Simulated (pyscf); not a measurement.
## Four-centre exchange: HO–Si(OH)(F)–F (SMILES O[Si](O)(F)F) + H₂O (SMILES O) -> HO–Si(OH)(F)–F (SMILES O[Si](O)(F)F) + H₂O (SMILES O)

Gas phase, singlet surface, charge 0. Bonds broken: O1–H6, O8–H9. Bonds formed: O1–H9, H6–O8. Single points on ωB97X-D3(BJ)/def2-SVP structures (PySCF, gas phase).

Transition state (Å):

```xyz
10

O      0.2013    -0.0701    -0.0362
Si     1.2389    -0.6180     1.0479
O      0.5401    -0.7720     2.5315
F      1.8689    -2.0522     0.6371
F      2.5343     0.3454     1.1809
H     -1.2175     0.2195    -0.1883
H      1.0808    -1.1635     3.2245
O     -1.5135     1.1694    -0.6255
H     -0.4304     1.1378    -0.5343
H     -1.7119     0.9877    -1.5581
```

One imaginary mode, 1525i cm⁻¹; descent along it reached the two sides named, in the forms told below.

```json
[
 {"bond": "O1–H6", "change": "breaks", "reactant side (Å)": "0.988", "saddle": "1.456", "product side": "2.8"},
 {"bond": "O8–H9", "change": "breaks", "reactant side (Å)": "0.965", "saddle": "1.087", "product side": "1.772"},
 {"bond": "O1–H9", "change": "forms", "reactant side (Å)": "3.4", "saddle": "1.451", "product side": "0.963"},
 {"bond": "H6–O8", "change": "forms", "reactant side (Å)": "1.740", "saddle": "1.087", "product side": "0.971"}
]
```

Electronic energies relative to the separated reactants (kJ/mol):

```csv
level,barrier,reaction energy,reverse barrier
ωB97X-D3(BJ)/def2-TZVP,142.4,0.0,142.4
PBE/def2-TZVP,114.5,0.0,114.5
r²SCAN/def2-TZVP,125.7,0.0,125.7
B3LYP-D3(BJ)/def2-TZVP,133.9,0.0,133.9
PBE0-D3(BJ)/def2-TZVP,129.0,0.0,129.0
M06-2X/def2-TZVP,137.2,0.0,137.2
ωB97M-D3(BJ)/def2-TZVP,138.3,0.0,138.3
HF/def2-TZVP,208.1,0.0,208.1
```

With ωB97M-D3(BJ)/def2-TZVP energies and thermal terms (ideal gas, 1 atm, RRHO with modes under 100 cm⁻¹ raised to 100, one conformer, R ln 2 for chiral ones without a mode under 150 cm⁻¹), in kJ/mol:

```
T (K)    ΔH‡    ΔG‡   ΔH   ΔG
-----  -----  -----  ---  ---
298    134.5  178.4  0.0  0.0
600    133.0  223.7  0.0  0.0
900    134.2  268.9  0.0  0.0
1200   136.9  313.5  0.0  0.0
```

On the reactant side the descent ends in a bound adduct (not fully relaxed), 35.9 kJ/mol under the separated species and 178.3 kJ/mol under the saddle at ωB97X-D3(BJ)/def2-TZVP. On the product side the descent ends in a bound adduct (not fully relaxed), 37.4 kJ/mol under the separated species and 179.8 kJ/mol under the saddle at ωB97X-D3(BJ)/def2-TZVP. The same reactants have a lower exit, to HO–Si(OH)(OH)–F + HF (barrier +81.5 kJ/mol at ωB97M-D3(BJ)/def2-TZVP, against +138.3 kJ/mol here). Another saddle between the same species, by other bonds, lies lower (79.3 kJ/mol against 138.3 kJ/mol at ωB97M-D3(BJ)/def2-TZVP).
